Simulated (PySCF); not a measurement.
Constitutional and geometric isomers with formula C5H8. All species are isolated molecules in the gas phase. One relaxed conformer stands for each flexible species; it need not be the lowest. Strings in code marks are SMILES.

Level of theory: PBE-D3(BJ)/def2-TZVP // B3LYP-D3(BJ)/def2-TZVP (PySCF 2.14.0). All candidates: neutral, multiplicity 1. 

* **HOMO–LUMO gap**: 6.26 eV
* **HOMO**: -5.56 eV

**Question.** Identify which member has these values.
A. `CCC1C=C1` (C–C–C–C torsion 147°)
B. `C=CCC=C` (C–C–C–C torsion 117°, C–C–C–C torsion 117°)
C. `C[C@]12C[C@H]1C2`
D. `CC1(C)C=C1`

**Answer.** C, `C[C@]12C[C@H]1C2`. The others give `CC1(C)C=C1`: 5.15 eV, -6.07 eV; `C=CCC=C` (C–C–C–C torsion 117°, C–C–C–C torsion 117°): 5.11 eV, -6.27 eV; `CCC1C=C1` (C–C–C–C torsion 147°): 5.06 eV, -6.03 eV
